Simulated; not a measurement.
Geometry optimisation, RKS PBE-D4/def2-SVP.

The input (input.yaml):

```yaml
crystal:
  periodic: [false, false, false]
  atoms:
    - { symbol: "N", position_ang: [-0.6329, 1.4585, -0.2232] }
    - { symbol: C, position_ang: [0.0865, 0.6838, 0.4085] }
    - { symbol: C, position_ang: [0.2678, -0.7629, 0.0605] }
    - { symbol: Cl, position_ang: [-0.5758, -1.2354, -1.3413] }
    - { symbol: H, position_ang: [-1.1303, 0.9975, -1.0351] }
    - { symbol: H, position_ang: [0.6466, 1.089, 1.2783] }
    - { symbol: H, position_ang: [0.0309, -1.3723, 0.9355] }
    - { symbol: H, position_ang: [1.3993, -0.9152, -0.139] }
basis:
  gaussian: { orbitals: def2-SVP }
hamiltonian:
  xc: pbe
  dispersion: d4
relax:
  f_tol: 0.015
  max_steps: 40
```

Launched with:

```bash
$ dft run input.yaml --threads 1 --pin off --max-ram 2048MiB --backend cpu --events-out ev --progress --plain --runs-dir out
```

Problem. Where does it end, and by what steps?

Solution. The run converged. After 6 steps the energy has fallen by 0.281 eV; Cl4 moved furthest, 0.10 Å.

| step | energy less start (eV) | largest force component (eV/Å) | accepted |
| --- | --- | --- | --- |
| 0 | 0.0000 | 3.090 | yes |
| 1 | -0.2309 | 1.355 | yes |
| 2 | -0.2698 | 0.509 | yes |
| 3 | -0.2754 | 0.209 | yes |
| 4 | -0.2803 | 0.127 | yes |
| 5 | -0.2812 | 0.015 | yes |
| 6 | -0.2813 | 0.005 | yes |

```xyz
8
Properties=species:S:1:pos:R:3
N -0.672 1.539 -0.221
C 0.075 0.704 0.385
C 0.322 -0.757 0.070
Cl -0.590 -1.334 -1.363
H -1.127 1.054 -1.022
H 0.646 1.052 1.277
H 0.035 -1.388 0.937
H 1.403 -0.928 -0.119
```

Run time: 24 s on 1 thread of Intel(R) Xeon(R) Processor @ 2.70GHz, with other jobs on the host, peak memory 0.13 GiB.
